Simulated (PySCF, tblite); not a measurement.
# C4H8O: protonation, part 4 of 4

tblite 0.8.0 and PySCF 2.14.0. Atoms count from 0. The steps go on from the part before.

## 34. Single point (C₄H₈O): B97-2/def2-TZVP

Geometry: PBE0-D3(BJ)/def2-SVP.

Job settings and geometry (Å):

```
{"job": {"kind": "sp", "xc": "B97-2", "basis": "def2-TZVP", "grid": 2}, "charge": 0, "multiplicity": 1}
C     -1.846548    -0.139527     0.748374
C     -0.409881    -0.546371     0.491885
C      0.478746     0.606420     0.070095
C      1.888944     0.254674    -0.339305
O      0.077808     1.745312     0.056319
H     -2.448296    -0.996667     1.083179
H     -1.898017     0.645347     1.516078
H     -2.306885     0.272378    -0.161397
H     -0.336723    -1.335842    -0.277288
H      0.048772    -0.992353     1.393687
H      2.362562    -0.419639     0.390411
H      1.868549    -0.278965    -1.303555
H      2.482041     1.170958    -0.450339
```

Log:

```text
coarse grid: 10392 points
cycle   1  E = -232.3413537894  dE =  4.415e-01  |g| = 8.376e-01  |ddm| = 2.505e+00
cycle   2  E = -231.8731268432  dE =  4.682e-01  |g| = 1.743e+00  |ddm| = 6.930e+00
cycle   3  E = -232.4763578395  dE = -6.032e-01  |g| = 1.888e-01  |ddm| = 6.200e+00
cycle   4  E = -232.4841708877  dE = -7.813e-03  |g| = 6.390e-02  |ddm| = 1.723e-01
cycle   5  E = -232.4850915773  dE = -9.207e-04  |g| = 9.496e-03  |ddm| = 4.366e-02
cycle   6  E = -232.4851090445  dE = -1.747e-05  |g| = 3.690e-03  |ddm| = 1.146e-02
cycle   7  E = -232.4851119943  dE = -2.950e-06  |g| = 8.444e-04  |ddm| = 5.069e-03
final grid: 99016 points
cycle   8  E = -232.4759977484  dE = -7.578e-05  |g| = 3.868e-03  |ddm| = 6.099e-02
cycle   9  E = -232.4759910926  dE =  6.656e-06  |g| = 7.112e-03  |ddm| = 1.349e-02
cycle  10  E = -232.4760001651  dE = -9.073e-06  |g| = 7.649e-04  |ddm| = 8.371e-03
cycle  11  E = -232.4760002646  dE = -9.948e-08  |g| = 2.807e-04  |ddm| = 6.032e-04
cycle  12  E = -232.4760002832  dE = -1.858e-08  |g| = 2.553e-05  |ddm| = 3.538e-04
cycle  13  E = -232.4760002834  dE = -1.715e-10  |g| = 7.531e-06  |ddm| = 4.158e-05
converged SCF energy = -232.4760002834
```

Wall time 8.2 s (1 thread of Arm Neoverse V1, shared host); peak memory 0.65 GiB.

## 35. Single point (C₄H₉O+): B97-2/def2-TZVP

Geometry: PBE0-D3(BJ)/def2-SVP.

Job settings and geometry (Å):

```
{"job": {"kind": "sp", "xc": "B97-2", "basis": "def2-TZVP", "grid": 2}, "charge": 1, "multiplicity": 1}
C     -1.810946    -0.053872     0.815647
C     -0.406046    -0.528832     0.498179
C      0.564954     0.518742     0.141266
C      1.915954     0.225044    -0.342438
O      0.251613     1.746179     0.230710
H     -2.437688    -0.908095     1.104457
H     -1.835728     0.639879     1.673388
H     -2.297513     0.413790    -0.055200
H     -0.374740    -1.281286    -0.312488
H      0.060858    -1.064378     1.351181
H      2.242179    -0.785045    -0.066487
H      1.874016     0.277257    -1.448677
H      2.630394     0.994186    -0.015924
H     -0.673716     1.876489     0.525746
```

Log:

```text
coarse grid: 11016 points
cycle   1  E = -232.7448787641  dE =  7.721e-01  |g| = 6.231e-01  |ddm| = 2.539e+00
cycle   2  E = -232.6340440149  dE =  1.108e-01  |g| = 1.007e+00  |ddm| = 9.741e-01
cycle   3  E = -232.8178795564  dE = -1.838e-01  |g| = 1.394e-01  |ddm| = 5.839e-01
cycle   4  E = -232.8217747720  dE = -3.895e-03  |g| = 4.348e-02  |ddm| = 1.143e-01
cycle   5  E = -232.8221595124  dE = -3.847e-04  |g| = 8.886e-03  |ddm| = 3.205e-02
cycle   6  E = -232.8221761185  dE = -1.661e-05  |g| = 2.472e-03  |ddm| = 7.873e-03
cycle   7  E = -232.8221775102  dE = -1.392e-06  |g| = 3.892e-04  |ddm| = 1.922e-03
final grid: 104392 points
cycle   8  E = -232.8096475266  dE = -9.424e-05  |g| = 2.250e-03  |ddm| = 6.637e-02
cycle   9  E = -232.8096475079  dE =  1.866e-08  |g| = 2.208e-03  |ddm| = 4.007e-03
cycle  10  E = -232.8096483450  dE = -8.371e-07  |g| = 8.322e-04  |ddm| = 1.692e-03
cycle  11  E = -232.8096484561  dE = -1.110e-07  |g| = 2.487e-04  |ddm| = 5.367e-04
cycle  12  E = -232.8096484689  dE = -1.289e-08  |g| = 3.505e-05  |ddm| = 1.524e-04
cycle  13  E = -232.8096484692  dE = -2.565e-10  |g| = 8.478e-06  |ddm| = 3.097e-05
converged SCF energy = -232.8096484692
```

It took 8.9 s on 1 thread of Arm Neoverse V1, shared host; peak memory 0.63 GiB.

## 36. Protonation: B97-2/def2-TZVP

This step combines the energies above: geometries from PBE0-D3(BJ)/def2-SVP, zero-point and thermal terms from GFN2-xTB.

Job settings and geometry (Å):

```
{"job": {"kind": "pa", "geom": {"xc": "PBE0", "basis": "def2-SVP", "d3": "d3bj", "grid": 1}, "level": {"xc": "B97-2", "basis": "def2-TZVP"}}, "charge": 0, "multiplicity": 1}
C     -1.846548    -0.139527     0.748374
C     -0.409881    -0.546371     0.491885
C      0.478746     0.606420     0.070095
C      1.888944     0.254674    -0.339305
O      0.077808     1.745312     0.056319
H     -2.448296    -0.996667     1.083179
H     -1.898017     0.645347     1.516078
H     -2.306885     0.272378    -0.161397
H     -0.336723    -1.335842    -0.277288
H      0.048772    -0.992353     1.393687
H      2.362562    -0.419639     0.390411
H      1.868549    -0.278965    -1.303555
H      2.482041     1.170958    -0.450339
```

Output (the driver's rows laid out field by field):

```text
protonation site by site, B97-2/def2-TZVP // PBE0-D3(BJ)/def2-SVP

row 1
  formula                 C4H9O
  charge                  1
  multiplicity            1
  smiles                  CCC(C)=[OH+]
  kept                    yes
  pieces                  1
  point_group             C1
  atom                    4
  element                 O
  electronic              875.99
  enthalpy                856.2
  free_energy             823.06
  share_gas               1.0
```

Wall time 17 s (1 thread of Arm Neoverse V1, shared host); peak memory 0.63 GiB.

Energy given off on adding a proton (kJ/mol, gas phase, 298 K for the thermal columns):

```tsv
site	product	electronic	enthalpy	free energy
O4	CCC(C)=[OH+]	876.0	856.2	823.1
```

## 37. Single point (C₄H₈O): PBE0-D3(BJ)/6-31+G*

Geometry: PBE0-D3(BJ)/def2-SVP.

The job, as its differences from that of step 36:

```diff
@@ -1,2 +1,2 @@
-{"job": {"kind": "pa", "geom": {"xc": "PBE0", "basis": "def2-SVP", "d3": "d3bj", "grid": 1}, "level": {"xc": "B97-2", "basis": "def2-TZVP"}}, "charge": 0, "multiplicity": 1}
+{"job": {"kind": "sp", "xc": "PBE0", "basis": "6-31+G*", "d3": "d3bj", "grid": 2}, "charge": 0, "multiplicity": 1}
 C     -1.846548    -0.139527     0.748374
```

Log:

```text
coarse grid: 10392 points
cycle   1  E = -232.1219568899  dE =  4.761e-01  |g| = 7.619e-01  |ddm| = 3.435e+00
cycle   2  E = -231.7551234752  dE =  3.668e-01  |g| = 1.552e+00  |ddm| = 8.179e+00
cycle   3  E = -232.2431151954  dE = -4.880e-01  |g| = 1.610e-01  |ddm| = 7.391e+00
cycle   4  E = -232.2491066131  dE = -5.991e-03  |g| = 4.773e-02  |ddm| = 3.898e-01
cycle   5  E = -232.2496457147  dE = -5.391e-04  |g| = 6.548e-03  |ddm| = 1.189e-01
cycle   6  E = -232.2496538616  dE = -8.147e-06  |g| = 2.748e-03  |ddm| = 2.038e-02
final grid: 99016 points
cycle   7  E = -232.2053291602  dE = -1.310e-06  |g| = 1.298e-02  |ddm| = 8.920e-02
cycle   8  E = -232.2052432668  dE =  8.589e-05  |g| = 2.460e-02  |ddm| = 5.473e-02
cycle   9  E = -232.2053642296  dE = -1.210e-04  |g| = 2.445e-03  |ddm| = 3.761e-02
cycle  10  E = -232.2053656092  dE = -1.380e-06  |g| = 1.030e-04  |ddm| = 5.312e-03
cycle  11  E = -232.2053656110  dE = -1.800e-09  |g| = 6.150e-05  |ddm| = 3.452e-04
converged SCF energy = -232.2053656110
```

Run time: 2.9 s. Hardware: 1 thread of Arm Neoverse V1, shared host; peak memory 0.53 GiB.

## 38. Single point (C₄H₉O+): PBE0-D3(BJ)/6-31+G*

Geometry: PBE0-D3(BJ)/def2-SVP.

Job settings and geometry (Å):

```
{"job": {"kind": "sp", "xc": "PBE0", "basis": "6-31+G*", "d3": "d3bj", "grid": 2}, "charge": 1, "multiplicity": 1}
C     -1.810946    -0.053872     0.815647
C     -0.406046    -0.528832     0.498179
C      0.564954     0.518742     0.141266
C      1.915954     0.225044    -0.342438
O      0.251613     1.746179     0.230710
H     -2.437688    -0.908095     1.104457
H     -1.835728     0.639879     1.673388
H     -2.297513     0.413790    -0.055200
H     -0.374740    -1.281286    -0.312488
H      0.060858    -1.064378     1.351181
H      2.242179    -0.785045    -0.066487
H      1.874016     0.277257    -1.448677
H      2.630394     0.994186    -0.015924
H     -0.673716     1.876489     0.525746
```

Log:

```text
coarse grid: 11016 points
cycle   1  E = -232.5083314555  dE =  8.279e-01  |g| = 5.600e-01  |ddm| = 3.556e+00
cycle   2  E = -232.4376737834  dE =  7.066e-02  |g| = 8.430e-01  |ddm| = 2.143e+00
cycle   3  E = -232.5735616538  dE = -1.359e-01  |g| = 1.230e-01  |ddm| = 1.143e+00
cycle   4  E = -232.5766067428  dE = -3.045e-03  |g| = 3.710e-02  |ddm| = 1.916e-01
cycle   5  E = -232.5769085147  dE = -3.018e-04  |g| = 6.022e-03  |ddm| = 6.450e-02
cycle   6  E = -232.5769164898  dE = -7.975e-06  |g| = 1.909e-03  |ddm| = 1.465e-02
final grid: 104392 points
cycle   7  E = -232.5293912064  dE = -1.992e-05  |g| = 8.426e-03  |ddm| = 9.059e-02
cycle   8  E = -232.5293714971  dE =  1.971e-05  |g| = 1.311e-02  |ddm| = 2.550e-02
cycle   9  E = -232.5294066606  dE = -3.516e-05  |g| = 1.476e-03  |ddm| = 1.643e-02
cycle  10  E = -232.5294071205  dE = -4.599e-07  |g| = 9.203e-05  |ddm| = 1.799e-03
cycle  11  E = -232.5294071221  dE = -1.585e-09  |g| = 5.844e-05  |ddm| = 3.049e-04
converged SCF energy = -232.5294071221
```

It took 3.2 s on 1 thread of Arm Neoverse V1, shared host; peak memory 0.53 GiB.

## 39. Protonation: PBE0-D3(BJ)/6-31+G*

This step combines the energies above: geometries from PBE0-D3(BJ)/def2-SVP, zero-point and thermal terms from GFN2-xTB.

Job settings and geometry (Å):

```
{"job": {"kind": "pa", "geom": {"xc": "PBE0", "basis": "def2-SVP", "d3": "d3bj", "grid": 1}, "level": {"xc": "PBE0", "basis": "6-31+G*", "d3": "d3bj"}}, "charge": 0, "multiplicity": 1}
C     -1.846548    -0.139527     0.748374
C     -0.409881    -0.546371     0.491885
C      0.478746     0.606420     0.070095
C      1.888944     0.254674    -0.339305
O      0.077808     1.745312     0.056319
H     -2.448296    -0.996667     1.083179
H     -1.898017     0.645347     1.516078
H     -2.306885     0.272378    -0.161397
H     -0.336723    -1.335842    -0.277288
H      0.048772    -0.992353     1.393687
H      2.362562    -0.419639     0.390411
H      1.868549    -0.278965    -1.303555
H      2.482041     1.170958    -0.450339
```

Output (the driver's rows laid out field by field):

```text
protonation site by site, PBE0-D3(BJ)/6-31+G* // PBE0-D3(BJ)/def2-SVP

row 1
  formula                 C4H9O
  charge                  1
  multiplicity            1
  smiles                  CCC(C)=[OH+]
  kept                    yes
  pieces                  1
  point_group             C1
  atom                    4
  element                 O
  electronic              850.77
  enthalpy                830.98
  free_energy             797.84
  share_gas               1.0
```

Run time: 6.2 s. Hardware: 1 thread of Arm Neoverse V1, shared host; peak memory 0.53 GiB.

Energy given off on adding a proton (kJ/mol, gas phase, 298 K for the thermal columns):

```tsv
site	product	electronic	enthalpy	free energy
O4	CCC(C)=[OH+]	850.8	831.0	797.8
```

## 40. Single point (C₄H₈O): PBE0-D3(BJ)/6-31G

Geometry: PBE0-D3(BJ)/def2-SVP.

The job, as its differences from that of step 39:

```diff
@@ -1,2 +1,2 @@
-{"job": {"kind": "pa", "geom": {"xc": "PBE0", "basis": "def2-SVP", "d3": "d3bj", "grid": 1}, "level": {"xc": "PBE0", "basis": "6-31+G*", "d3": "d3bj"}}, "charge": 0, "multiplicity": 1}
+{"job": {"kind": "sp", "xc": "PBE0", "basis": "6-31G", "d3": "d3bj", "grid": 2}, "charge": 0, "multiplicity": 1}
 C     -1.846548    -0.139527     0.748374
```

Log:

```text
coarse grid: 10392 points
cycle   1  E = -232.0294291699  dE =  5.470e-01  |g| = 8.014e-01  |ddm| = 3.183e+00
cycle   2  E = -231.5996166042  dE =  4.298e-01  |g| = 1.657e+00  |ddm| = 3.490e+00
cycle   3  E = -232.1686198688  dE = -5.690e-01  |g| = 1.573e-01  |ddm| = 2.738e+00
cycle   4  E = -232.1746685783  dE = -6.049e-03  |g| = 4.519e-02  |ddm| = 1.888e-01
cycle   5  E = -232.1751320891  dE = -4.635e-04  |g| = 8.141e-03  |ddm| = 5.216e-02
cycle   6  E = -232.1751464034  dE = -1.431e-05  |g| = 2.825e-03  |ddm| = 8.774e-03
cycle   7  E = -232.1751481180  dE = -1.715e-06  |g| = 5.237e-04  |ddm| = 5.499e-03
final grid: 99016 points
cycle   8  E = -232.1315575130  dE = -1.964e-06  |g| = 1.014e-02  |ddm| = 1.865e-02
cycle   9  E = -232.1315027703  dE =  5.474e-05  |g| = 1.938e-02  |ddm| = 2.906e-02
cycle  10  E = -232.1315792053  dE = -7.643e-05  |g| = 1.974e-03  |ddm| = 2.067e-02
cycle  11  E = -232.1315801072  dE = -9.020e-07  |g| = 7.594e-05  |ddm| = 1.914e-03
cycle  12  E = -232.1315801083  dE = -1.038e-09  |g| = 4.519e-05  |ddm| = 1.961e-04
converged SCF energy = -232.1315801083
```

Run time: 1.6 s. Hardware: 1 thread of Arm Neoverse V1, shared host; peak memory 0.53 GiB.

## 41. Single point (C4H9O+): PBE0-D3(BJ)/6-31G

Geometry: PBE0-D3(BJ)/def2-SVP.

Job settings and geometry (Å):

```
{"job": {"kind": "sp", "xc": "PBE0", "basis": "6-31G", "d3": "d3bj", "grid": 2}, "charge": 1, "multiplicity": 1}
C     -1.810946    -0.053872     0.815647
C     -0.406046    -0.528832     0.498179
C      0.564954     0.518742     0.141266
C      1.915954     0.225044    -0.342438
O      0.251613     1.746179     0.230710
H     -2.437688    -0.908095     1.104457
H     -1.835728     0.639879     1.673388
H     -2.297513     0.413790    -0.055200
H     -0.374740    -1.281286    -0.312488
H      0.060858    -1.064378     1.351181
H      2.242179    -0.785045    -0.066487
H      1.874016     0.277257    -1.448677
H      2.630394     0.994186    -0.015924
H     -0.673716     1.876489     0.525746
```

Log:

```text
coarse grid: 11016 points
cycle   1  E = -232.4281718775  dE =  8.857e-01  |g| = 5.637e-01  |ddm| = 3.164e+00
cycle   2  E = -232.3290624423  dE =  9.911e-02  |g| = 9.285e-01  |ddm| = 1.288e+00
cycle   3  E = -232.5003191640  dE = -1.713e-01  |g| = 1.258e-01  |ddm| = 7.424e-01
cycle   4  E = -232.5038102826  dE = -3.491e-03  |g| = 3.582e-02  |ddm| = 1.504e-01
cycle   5  E = -232.5040966251  dE = -2.863e-04  |g| = 4.412e-03  |ddm| = 3.427e-02
cycle   6  E = -232.5041018394  dE = -5.214e-06  |g| = 1.478e-03  |ddm| = 7.096e-03
final grid: 104392 points
cycle   7  E = -232.4574931004  dE = -9.983e-06  |g| = 8.199e-03  |ddm| = 1.814e-02
cycle   8  E = -232.4574721543  dE =  2.095e-05  |g| = 1.313e-02  |ddm| = 1.750e-02
cycle   9  E = -232.4575077518  dE = -3.560e-05  |g| = 1.450e-03  |ddm| = 1.099e-02
cycle  10  E = -232.4575082105  dE = -4.587e-07  |g| = 7.894e-05  |ddm| = 1.110e-03
cycle  11  E = -232.4575082115  dE = -9.853e-10  |g| = 5.529e-05  |ddm| = 1.663e-04
converged SCF energy = -232.4575082115
```

Wall time 1.7 s (1 thread of Arm Neoverse V1, shared host); peak memory 0.53 GiB.

## 42. Protonation: PBE0-D3(BJ)/6-31G

This step combines the energies above: geometries from PBE0-D3(BJ)/def2-SVP, zero-point and thermal terms from GFN2-xTB.

Job settings and geometry (Å):

```
{"job": {"kind": "pa", "geom": {"xc": "PBE0", "basis": "def2-SVP", "d3": "d3bj", "grid": 1}, "level": {"xc": "PBE0", "basis": "6-31G", "d3": "d3bj"}}, "charge": 0, "multiplicity": 1}
C     -1.846548    -0.139527     0.748374
C     -0.409881    -0.546371     0.491885
C      0.478746     0.606420     0.070095
C      1.888944     0.254674    -0.339305
O      0.077808     1.745312     0.056319
H     -2.448296    -0.996667     1.083179
H     -1.898017     0.645347     1.516078
H     -2.306885     0.272378    -0.161397
H     -0.336723    -1.335842    -0.277288
H      0.048772    -0.992353     1.393687
H      2.362562    -0.419639     0.390411
H      1.868549    -0.278965    -1.303555
H      2.482041     1.170958    -0.450339
```

Output (the driver's rows laid out field by field):

```text
protonation site by site, PBE0-D3(BJ)/6-31G // PBE0-D3(BJ)/def2-SVP

row 1
  formula                 C4H9O
  charge                  1
  multiplicity            1
  smiles                  CCC(C)=[OH+]
  kept                    yes
  pieces                  1
  point_group             C1
  atom                    4
  element                 O
  electronic              855.72
  enthalpy                835.93
  free_energy             802.8
  share_gas               1.0
```

Run time: 3.3 s. Hardware: 1 thread of Arm Neoverse V1, shared host; peak memory 0.53 GiB.

Energy given off on adding a proton (kJ/mol, gas phase, 298 K for the thermal columns):

```tsv
site	product	electronic	enthalpy	free energy
O4	CCC(C)=[OH+]	855.7	835.9	802.8
```

## 43. Outcome

What follows sums up all 4 parts.

```
                                              quantity                  value
             strongest single infrared mode (GFN2-xTB)  1781 cm⁻¹, 313 km/mol
                          zero-point energy (GFN2-xTB)          69.3 kcal/mol
                                           point group                     C1
                  rotational constants (main isotopes)   9.60, 3.62, 2.77 GHz
     proton affinity (−ΔH), O4 (PBE0-D3(BJ)/def2-TZVP)           851.4 kJ/mol
proton affinity (−ΔH), O4 (CAM-B3LYP-D3(BJ)/def2-TZVP)           838.0 kJ/mol
     proton affinity (−ΔH), O4 (TPSS-D3(BJ)/def2-TZVP)           851.8 kJ/mol
   proton affinity (−ΔH), O4 (PBE0-D3(BJ)/ma-def2-SVP)           842.4 kJ/mol
       proton affinity (−ΔH), O4 (PBE0-D3(BJ)/pcseg-1)           834.5 kJ/mol
  proton affinity (−ΔH), O4 (PBE0-D3(BJ)/ma-def2-TZVP)           850.4 kJ/mol
              proton affinity (−ΔH), O4 (HF/def2-TZVP)           857.3 kJ/mol
            proton affinity (−ΔH), O4 (OPBE/def2-TZVP)           866.8 kJ/mol
           proton affinity (−ΔH), O4 (B97-2/def2-TZVP)           856.2 kJ/mol
       proton affinity (−ΔH), O4 (PBE0-D3(BJ)/6-31+G*)           831.0 kJ/mol
         proton affinity (−ΔH), O4 (PBE0-D3(BJ)/6-31G)           835.9 kJ/mol
```

**Reading.** No mode is imaginary among the 33: a minimum at this level. The strongest single mode, at 1781 cm⁻¹, moves mainly C2 and O4. Unscaled tight-binding wavenumbers are off by several per cent, some by more. Its intensities can rank the bands wrongly. Over 3 steps the energy fell by 0.036 eV; of the close pairs, C3–H10 changed most, 1.087 to 1.101 Å (PBE0/def2-SVP). No frequency check was run at this level, so the end point may be a saddle. The proton affinity (−ΔH) at O4 is 851.4 kJ/mol at PBE0-D3(BJ)/def2-TZVP; zero-point and thermal terms move it by -19.8 kJ/mol from the electronic value.
